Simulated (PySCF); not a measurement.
The numbers are results of ωB97X-D3(BJ)/def2-TZVP // PBE0-D3(BJ)/def2-SVP (PySCF), not measurements. Isolated molecules, 0 K electronic values unless said otherwise. Delta-SCF ions had no search for a lower state. Excitations are Tamm–Dancoff values on a coarser integration grid. The basis has no diffuse functions, so Rydberg states are missing or too high.

Reference species (SMILES): `c1ccncc1` (neutral, multiplicity 1).

| Property | Result |
|---|---|
| HOMO–LUMO gap | 11.11 eV |
| vertical ionisation energy (Delta-SCF) | 9.71 eV |
| T1 excitation (TDA) | 4.40 eV |

Changed species: `COC` (free base O(CH3)2; the reference has free base pyridine).

### Question
Give the shifts of the HOMO–LUMO gap, vertical ionisation energy (Delta-SCF) and T1 excitation (TDA).

### Answer
the HOMO–LUMO gap rises by 2.08 eV, to 13.19 eV; the vertical ionisation energy (Delta-SCF) rises by 0.38 eV, to 10.09 eV; the T1 excitation (TDA) rises by 3.15 eV, to 7.55 eV.
